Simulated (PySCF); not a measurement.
Isomers of C3H4N2O. Theory: PBE0-D3(BJ)/def2-SVP geometry optimisation, gas phase in PySCF. Energies are electronic, without zero-point or thermal terms, for one conformer each. No frequencies were run at this level. Point groups hold within 0.08 Å.

**Question.** Order them by energy at this level, lowest first, and give relative energies in kJ/mol.
A. `CC1=NOC=N1`
B. `[N:1]#[C:2][CH2:3][C:4]([NH2:5])=[O:6]` with C2–C3–C4–N5 -4°, C3–C4–N5–H 2° and 179° (2-cyanoacetamide)
C. `[H]/[N:4]=[C:3](/[O:2][CH3:1])[C:5]#[N:6]` with C1–O2–C3–N4 0°
D. `c1(C)oncn1`

**Answer.** B (0.0), D (101.4), A (105.5), C (136.8).

As drawn, the lowest has a C=O bond and a C(=O)–N unit, which the highest lacks; the highest has a C=N bond, which the lowest lacks. Neighbours about 10 kJ/mol apart or less (Cc1ncno1 and Cc1ncon1) can change places with a better method, another conformer or zero-point energy.

```csv
SMILES,E (Eh),E rel (kJ/mol),dipole (D),point group,"A, B, C (MHz)"
N#CCC(N)=O,-300.89698,0.0,0.91,near Cs,"9312, 2387, 1923"
Cc1ncno1,-300.85836,101.4,1.95,near Cs,"9773, 3768, 2767"
Cc1ncon1,-300.85682,105.5,1.10,Cs,"9678, 3728, 2737"
[H]/N=C(\C#N)OC,-300.84488,136.8,2.84,Cs,"9290, 2462, 1970"
```

Timing: 4 timed runs behind this (PBE0-D3(BJ)/def2-SVP geometry optimisation; inputs of 10 atoms) took 15 to 61 s of wall time each, on one thread of Arm Neoverse V1 (where recorded). Some hosts were shared with other jobs.
